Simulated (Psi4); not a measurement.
Pair of molecules, SMILES F with SMILES C (the first has 2 atoms); geometry from B3LYP-D3(BJ)/def2-TZVP, rigid monomers moved along the line of their centres of mass till H2···C3 is 3.21 Å.
(charge 0, multiplicity 1):
```xyz
7

F     -0.309    -0.024    -0.317
H     -0.249    -0.011     0.608
C      0.035    -0.035     3.805
H     -0.168     0.982     3.465
H      0.113    -0.028     4.891
H     -0.780    -0.700     3.518
H      0.978    -0.391     3.389
```

These are SAPT0/jun-cc-pV(D+d)Z (Psi4 1.11) values and carry that method's errors.

Question: Which attractive term is largest, and how does the interaction split up?

Answer: electrostatics -12.9, exchange 3.5, induction -5.7, dispersion -6.5, total -21.7 meV; the largest attraction is electrostatics.
